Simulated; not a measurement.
We consider antifluorite Na2Se, described by LDA (plane waves, PAW).

Settings: plane-wave cutoff 520 eV, 8×8×8 k mesh, Fermi–Dirac smearing 0.01 eV, scalar-relativistic PAW data made under PBE.

Results at a series of volumes:

| V (Å³/atom) | E − E_lowest (meV/atom) | P (GPa) |
|---|---|---|
| 22.977 | 8.82 | 2.034 |
| 23.466 | 3.78 | 1.282 |
| 23.955 | 0.91 | 0.607 |
| 24.444 | 0.00 | 0.001 |
| 24.933 | 0.84 | -0.544 |
| 25.422 | 3.26 | -1.034 |
| 25.911 | 7.10 | -1.474 |

**Question.** Estimate the bulk modulus from the pressures at 23.955 and 24.933 Å³/atom, and compare it with a fit to all energies.

**Answer.** B = −V dP/dV. Between V = 23.955 and 24.933 Å³/atom, dP/dV = (-0.544 − (0.607))/(24.933 − 23.955) = -1.18 GPa per Å³/atom; at the midpoint 24.444 Å³/atom this gives B ≈ 28.8 GPa. The third-order Birch–Murnaghan fit gives V0 = 24.445 Å³/atom, B0 = 28.7 GPa, B′ = 4.3, which lies within 1 % of that estimate.

Note: the volume lies 7 % below that of the published cell.

The computed numbers hold no vibrational or temperature effects.
